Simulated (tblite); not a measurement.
**GFN2-xTB run of C2H2F4 (SMILES FC(F)C(F)F)**

Aim: the vertical singlet–triplet gap of C2H2F4 at GFN2-xTB, from 2 runs. 

Program for the calculation: tblite 0.8.0.

17 further runs of the same task are left out: 17 set aside as unsound or not needed.

### Step 1. The molecule

C2H2F4 has 8 atoms, charge 0, and is taken as a singlet. SMILES: `FC(F)C(F)F`. The shape is that of a GFN2-xTB optimisation. This is one conformer, not always the lowest.

Bond lengths: F1–C2 1.346 Å, C2–F3 1.346 Å, C2–C4 1.541 Å, C4–F5 1.345 Å, C4–F6 1.345 Å, C2–H7 1.101 Å, C4–H8 1.101 Å. Some angles: F1–C2–F3 107.1°, F1–C2–C4 109.4°, F3–C2–C4 109.5°, C2–C4–F5 109.5°, C2–C4–F6 109.4°, F5–C4–F6 107.2°, F1–C2–H7 109.2°, F3–C2–H7 109.2°, C4–C2–H7 112.2°, C2–C4–H8 112.2°.

### Step 2. Energy and gradient at GFN2-xTB

The input, start.xyz:

```xyz
8

F      0.135930    -1.068730     1.389800
C      0.592560    -0.342600     0.352720
F      1.188870    -1.197990    -0.497960
C     -0.592280     0.343010    -0.354130
F     -0.135090     1.080270    -1.382470
F     -1.196320     1.187050     0.501950
H      1.335980     0.382570     0.718000
H     -1.329640    -0.383570    -0.727910
```

The input, calc.py:

```python
import json
import numpy as np
from tblite.interface import Calculator
from tblite.interface import symbols_to_numbers

symbols = list(map(str, np.loadtxt("start.xyz", skiprows=2, usecols=0, dtype=str, ndmin=1)))
numbers = np.array(symbols_to_numbers(symbols))
positions = np.loadtxt("start.xyz", skiprows=2, usecols=(1, 2, 3), ndmin=2) / 0.529177210903

calc = Calculator("GFN2-xTB", numbers, positions, charge=0, uhf=0)
calc.set("accuracy", 0.1)
calc.add("spin-polarization", 1.0)
result = calc.singlepoint()

print(f"Total energy: {result.get('energy') * 27.211386:.8f} eV")
eps = np.atleast_2d(result.get("orbital-energies")) * 27.211386
occ = np.atleast_2d(result.get("orbital-occupations"))
filled = occ.sum(axis=0) if eps.shape[0] == 1 else occ[0]
homo = np.nonzero(filled > 0.5)[0].max()
print("  MO   occupation   energy/eV")
for i in range(max(0, homo - 4), min(eps.shape[1], homo + 5)):
    print(f"{i + 1:4d} {filled[i]:10.4f} {eps[0, i]:12.4f}")
mu = result.get("dipole") * 2.541746
print(f"dipole: {np.linalg.norm(mu):.4f} D, components " + " ".join(f"{c:.4f}" for c in mu))
q = result.get("charges")
g = result.get("gradient")
print("atom     charge      dE/dx        dE/dy        dE/dz   (Eh/bohr)")
for i, s in enumerate(symbols):
    print(f"{s:<2}{i + 1:<3} {q[i]:9.4f} {g[i, 0]:12.7f} {g[i, 1]:12.7f} {g[i, 2]:12.7f}")
print(f"gradient norm {np.linalg.norm(g):.6f} Eh/bohr")
out = {k: np.asarray(result.get(k)).tolist() for k in ("energy", "gradient", "charges", "dipole", "orbital-energies", "orbital-occupations")}
out.update(symbols=symbols, positions=(positions * 0.529177210903).tolist())
json.dump(out, open("results.json", "w"))
```

Command:

```sh
$ python calc.py
```

Log:

```text
------------------------------------------------------------
  cycle        total energy    energy error   density error
------------------------------------------------------------
      1     -24.00878897024  -2.4092662E+01   1.6569147E-01
      2     -24.21702551519  -2.0823654E-01   6.7528149E-02
      3     -24.22053296375  -3.5074486E-03   3.3815086E-02
      4     -24.22116595691  -6.3299316E-04   6.7194899E-03
      5     -24.22119075191  -2.4795002E-05   4.2217754E-04
      6     -24.22119189308  -1.1411672E-06   1.8003931E-04
      7     -24.22119191384  -2.0757305E-08   2.2937829E-05
      8     -24.22119192008  -6.2444698E-09   5.0924731E-06
      9     -24.22119192010  -1.8932411E-11   3.0852284E-06
     10     -24.22119192022  -1.1934986E-10   2.3406833E-07
------------------------------------------------------------

 total:                                   0.012 sec
Total energy: -659.09220272 eV
  MO   occupation   energy/eV
  15     1.0000     -14.8818
  16     1.0000     -14.8630
  17     1.0000     -14.6071
  18     1.0000     -14.4649
  19     1.0000     -13.4620
  20     0.0000      -1.2794
  21     0.0000      -0.0953
  22     0.0000       0.3060
  23     0.0000       2.2003
dipole: 0.0235 D, components 0.0100 0.0012 -0.0213
atom     charge      dE/dx        dE/dy        dE/dz   (Eh/bohr)
F 1     -0.1975    0.0000164   -0.0000209    0.0000755
C 2      0.2952   -0.0005488    0.0000622   -0.0004527
F 3     -0.1977    0.0000354   -0.0000472    0.0000670
C 4      0.2955    0.0003170    0.0002330    0.0000887
F 5     -0.1976   -0.0000669   -0.0001049    0.0001798
F 6     -0.1974    0.0000822   -0.0001678   -0.0000895
H 7      0.0997    0.0002380    0.0001452    0.0001425
H 8      0.0997   -0.0000734   -0.0000997   -0.0000114
gradient norm 0.000944 Eh/bohr
```

It took 0.37 s on 1 thread of Intel Xeon at 2.50GHz (Skylake/Cascade Lake), shared host.

### Step 3. The triplet, same level

start.xyz is that of step 2.

The input, script.py:

```python
# GFN2-xTB energy and gradient with ASE
import json
import numpy as np
from ase.io import read
from tblite.ase import TBLite
from ase.units import Hartree
from ase.units import Debye

mol = read("start.xyz")
start = mol.get_positions()

mol.calc = TBLite(
    method="GFN2-xTB",
    charge=0,
    multiplicity=3,
    accuracy=0.1,
    spin_polarization=1.0,
)
print(f"Energy: {mol.get_potential_energy() / Hartree:.6f} Eh")
print(f"Dipole: {np.linalg.norm(mol.get_dipole_moment()) / Debye:.4f} D")
for a, q in zip(mol, mol.get_charges()):
    print(f"{a.symbol}{a.index + 1} {q:+.4f}")
print("Forces (eV/angstrom):")
for a, F in zip(mol, mol.get_forces()):
    print(f"{a.symbol:<2} {F[0]:11.6f} {F[1]:11.6f} {F[2]:11.6f}")
json.dump(dict(energy=mol.get_potential_energy(), forces=mol.get_forces().tolist(), dipole=mol.get_dipole_moment().tolist(), charges=mol.get_charges().tolist(),
               symbols=mol.get_chemical_symbols(), start=start.tolist(), final=mol.positions.tolist()), open("results.json", "w"))
```

Command:

```sh
$ python script.py
```

Log:

```text
------------------------------------------------------------
  cycle        total energy    energy error   density error
------------------------------------------------------------
      1     -23.58912775672  -2.3673000E+01   1.7643906E-01
      2     -23.77241904924  -1.8329129E-01   7.5809581E-02
      3     -23.77800148682  -5.5824376E-03   3.9654549E-02
      4     -23.77878568273  -7.8419591E-04   6.9830515E-03
      5     -23.77882231458  -3.6631846E-05   2.0329172E-03
      6     -23.77886948881  -4.7174227E-05   9.4283453E-04
      7     -23.77887272655  -3.2377456E-06   4.2944400E-04
      8     -23.77887306888  -3.4232994E-07   6.3450284E-05
      9     -23.77887307604  -7.1569666E-09   4.1246095E-05
     10     -23.77887307827  -2.2282336E-09   5.7388427E-06
     11     -23.77887307845  -1.8714985E-10   2.5552960E-06
     12     -23.77887307846  -4.2206239E-12   6.1186940E-07
------------------------------------------------------------

 total:                                   0.009 sec
Energy: -23.778873 Eh
Dipole: 0.0195 D
F1 -0.1856
C2 +0.2393
F3 -0.1857
C4 +0.2402
F5 -0.1855
F6 -0.1853
H7 +0.1314
H8 +0.1312
Forces (eV/angstrom):
F    -1.629336   -7.855809    6.266496
C    -4.174491   15.498463   -3.586245
F     3.904679   -8.452202   -3.726254
C     4.391914  -15.429432    3.200908
F     1.571271    7.805364   -6.035997
F    -4.033185    8.433227    3.845449
H    -0.332835    0.226860   -0.172770
H     0.301982   -0.226472    0.208414
```

Run time: 1.3 s. Hardware: 1 thread of Intel Xeon at 2.50GHz (Skylake/Cascade Lake), shared host.

### Step 4. What came out

Level: GFN2-xTB.

```
                                        quantity         value
                           singlet: total energy  -24.22119 Eh
                          singlet: dipole moment        0.02 D
                            singlet: HOMO energy     -13.46 eV
                            singlet: LUMO energy      -1.28 eV
                          singlet: HOMO–LUMO gap      12.18 eV
               singlet: largest force on an atom    0.037 eV/Å
                           triplet: total energy  -23.77887 Eh
                          triplet: dipole moment        0.02 D
               triplet: largest force on an atom   16.447 eV/Å
vertical energy of the triplet above the singlet     12.036 eV
```

At this shape the triplet lies 12.04 eV (278 kcal/mol) above the singlet. Mulliken charges (singlet) run from -0.20 on F3 to +0.30 on C4. Mulliken charges (triplet) run from -0.19 on F3 to +0.24 on C4.
